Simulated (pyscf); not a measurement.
# Concerted two-bond exchange: H₃C–CH⁺–Cl → cyclic C₂H₂Cl+ (SMILES C1=C[Cl+]1) + hydrogen (H₂)

Gas phase, singlet surface, charge 1. Bonds broken: C1–H4, C1–H5. Bonds formed: C1–Cl3, H4–H5. PySCF, gas phase, ωB97X-D3(BJ)/def2-SVP geometries.

Transition state (Å):

```xyz
7

C      0.1671     1.0675     0.3405
C      0.0855     1.5184     1.5412
Cl     0.1468     0.1739     2.6116
H     -0.0577    -1.7671    -0.2067
H      0.7025    -1.7341    -0.1673
H      0.2401     0.6299    -0.6592
H     -0.0078     2.5587     1.8948
```

One imaginary mode, 213i cm⁻¹; descent along it reached the two sides named.

```
bond    change  reactant side (Å)  saddle  product side
------  ------  -----------------  ------  ------------
C1–H4   breaks              1.112     2.9           3.1
C1–H5   breaks              1.096     2.9           3.1
C1–Cl3   forms                2.7   2.441         1.883
H4–H5    forms              1.831   0.762         0.762
```

Electronic energies relative to the reactant's lowest minimum found (kcal/mol):

```csv
level,barrier,reaction energy,reverse barrier
ωB97X-D3(BJ)/def2-TZVP,88.0,+82.0,6.0
PBE/def2-TZVP,86.6,+80.1,6.5
r²SCAN/def2-TZVP,88.4,+82.5,5.9
B3LYP-D3(BJ)/def2-TZVP,84.5,+80.9,3.6
PBE0-D3(BJ)/def2-TZVP,90.5,+83.9,6.6
M06-2X/def2-TZVP,85.3,+77.1,8.2
ωB97M-D3(BJ)/def2-TZVP,85.9,+79.8,6.1
HF/def2-TZVP,83.6,+85.5,-1.9
```

With ωB97M-D3(BJ)/def2-TZVP energies and thermal terms (ideal gas, 1 atm, RRHO with modes under 100 cm⁻¹ raised to 100, one conformer, R ln 2 for chiral ones without a mode under 150 cm⁻¹), in kcal/mol:

| T (K) | ΔH‡ | ΔG‡ | ΔH | ΔG |
|---|---|---|---|---|
| 298 | 79.1 | 76.3 | +72.6 | +64.8 |
| 600 | 80.6 | 72.8 | +74.0 | +56.2 |
| 900 | 81.3 | 68.8 | +74.5 | +47.1 |
| 1200 | 81.5 | 64.6 | +74.4 | +38.0 |

At HF this geometry lies under the product side: in single points on another level's saddle the reverse barrier vanishes, and the forward threshold there is about the reaction energy. The same reactants have a lower exit, to cyclic C₂H₄Cl+ (SMILES C1C[Cl+]1) (barrier +31.5 kcal/mol at ωB97M-D3(BJ)/def2-TZVP, against +85.9 kcal/mol here). This is the saddle that the search found; another between the same sides may lie lower.
